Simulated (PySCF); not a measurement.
## Structure revision by computed shifts

A compound C4H6O gives the data below (simulated from a calculation) and was assigned the structure `C=C=COC`.

13C{1H} NMR (computed): δ 154.0 (CH), 126.5 (CH2), 55.8 (CH), 50.3 (CH2).

1H NMR (600 MHz, computed): δ 5.68 (m, 1H), 5.66 (m, 1H), 5.41 (m, 1H), 3.05 (m, 1H), 2.79 (dd, J = 6.7, 3.8 Hz, 1H), 2.42 (dd, J = 6.7, 1.6 Hz, 1H).

- shielding tensors at B3LYP/pcSseg-2 (GIAO)
- J couplings at B3LYP/pcJ-1 (without the spin–dipole term)
- geometry: PBE0-D3(BJ)/def2-SVP
- program: PySCF 2.14.0 with density-fitted response routines
- one conformer, no solvent, non-relativistic

Scale: 1H (31.39 ppm) and 13C (179.19 ppm) against TMS (reference shieldings calculated alike).

Q: Compare with the shifts computed for the proposed structure, pairing carbons in order of shift.

A: Atom-mapped SMILES (the numbers label the heavy atoms): `[CH2:1]=[C:2]=[CH:3][O:4][CH3:5]`. Each H is labelled by its parent atom.

```csv
atom,computed for proposal,given list,difference
C2,225.5,154.0,+71.5
C3,131.4,126.5,+4.9
C1,92.9,55.8,+37.1
C5,61.7,50.3,+11.4
```

The rms difference is 40.7 ppm and the largest +71.5 ppm at C2 (central carbon of an allene). The carbon types in order of shift don't match either: C, CH, CH2, CH3 for the proposal against CH, CH2, CH, CH2 in the data. The proposal doesn't fit.

Q: Which isomer fits?

A: butadiene monoxide (C=C[C@@H]1CO1).

- Carbon types of the structure: 2 × CH, 2 × CH2, which accounts for all hydrogens.
- δC 154.0: alkene CH; the olefinic region.
- δC 126.5: terminal =CH2 carbon; as expected for a trigonal carbon in a double bond.
- δH 5.68, 5.41: hydrogen on a terminal =CH2 carbon; a vinylic proton, deshielded by the sp2 carbon and the C=C anisotropy.
- δH 3.05, 2.79, 2.42: hydrogen on an epoxide ring carbon; its carbon carries O, an electronegative neighbour.
- The protons at 2.79 and 2.42 share a coupling of 6.7 Hz (geminal).

The data come from this structure; uniqueness wasn't tested.

Splittings below 1 Hz are ignored in the labels, and close J values are merged. Unscaled 3J(H,H) at this level run about 10 % above measured values. Shifts are as computed. Against solution values, carbons near 30 ppm lie about +3 ppm off and those near 130 ppm about +8 ppm. Of 1211 compounds with measured shifts, 218 miss one by over three times the rms of a fit or turn the order of signals round; such compounds aren't used in these exercises. Couplings across =CH–CH2 type bonds come from one rotamer and its mirror image, and can be 1–2 Hz further off. Only one conformer was computed, so three-bond couplings in flexible chains and rings are approximate.

Wall time of the runs with 11 atoms in the input: B3LYP/pcJ-1 indirect spin-spin coupling, 11 s; B3LYP/pcSseg-2 NMR shielding (2 runs), 23 to 30 s each. They ran on one thread of Intel Xeon Platinum 8488C (where recorded). The times give a sense of scale, and aren't a controlled comparison. Some hosts were shared, so the times are rough.
